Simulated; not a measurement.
Candidates: body-centred tetragonal In, hcp Be, hcp Cd, hcp Tl, hcp Zn. Level: r²SCAN0 (PAW).

The program's runs of these crystals have no spin polarisation.

Spin–orbit coupling is left out, also for the solids with elements from indium on (body-centred tetragonal In, hcp Tl); its size isn't shown.

The program's density-functional and Hartree–Fock values are scalar-relativistic unless marked +SOC, with PAW data made under PBE.

**Question.** Order them by their c axis length at this level, smallest first.

**Answer.** hcp Be (3.574 Å), body-centred tetragonal In (4.980 Å), hcp Zn (5.122 Å), hcp Tl (5.595 Å), hcp Cd (5.905 Å)
